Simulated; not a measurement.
The input, for the program:

```yaml
crystal:
  periodic: [false, false, false]
  atoms:
    - {symbol: C, position_ang: [0.000000, 0.004173, 0.571178]}
    - {symbol: Li, position_ang: [0.000000, 0.004173, -1.337837]}
    - {symbol: H, position_ang: [0.000000, 0.793528, 1.170343]}
    - {symbol: H, position_ang: [0.000000, -0.871987, 1.236233]}
basis:
  gaussian: {orbitals: cc-pVTZ-DK}
magnetization: {spin_polarized: false, initial_magnetization: 1}
hamiltonian: {pseudopotentials: {relativity: none}}
correlation: {method: mp2, frozen_orbitals: {C: 20}}
scf: {lower_state_search: full}
```

```sh
$ dft run in.yaml --threads 1 --pin off --events-out ev --progress --plain --max-ram 2393MiB
```

(1) One thing in this input was set wrong on purpose, beside settings that are merely unusual. What is the gravest fault, and what does the program do?

Results:

(1) Wrong frozen-orbital counts. How the run ends: refused.
```
Error: "frozen_orbitals" has no count for Li
```

The MP2/cc-pVTZ-DK run behind this (4 atoms in its input) lasted 0.03 s of wall time on one thread of Arm Neoverse V1. The host was shared with other jobs. The program was a development build.
